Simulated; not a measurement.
The input, for the program:

```yaml
crystal:
  periodic: [false, false, false]
  atoms:
    - {symbol: N, position_ang: [0.000000, 0.000000, 0.000000]}
    - {symbol: N, position_ang: [0.000000, 0.000000, 1.089486]}
basis:
  gaussian: {orbitals: "6-31++G**"}
correlation: {active_space: {window: {electrons: 2, orbitals: 2}, states: [{multiplicity: 1, weights: [1, 1]}], root: 5}}
accuracy: high
```

```sh
$ dft run in.yaml --threads 1 --pin off --events-out ev --progress --plain --max-ram 2176MiB
```

One thing in this input was set wrong on purpose, beside settings that are merely unusual. What is the gravest fault, and what does the program do?

Root beyond the states. How the run ends: refused.
```
Error: the active space averages no state 5, counted from zero
```

The run behind this (2 atoms in its input) lasted 0.03 s of wall time on one thread of AMD EPYC 9R45. The host was shared, and the program was a development build.
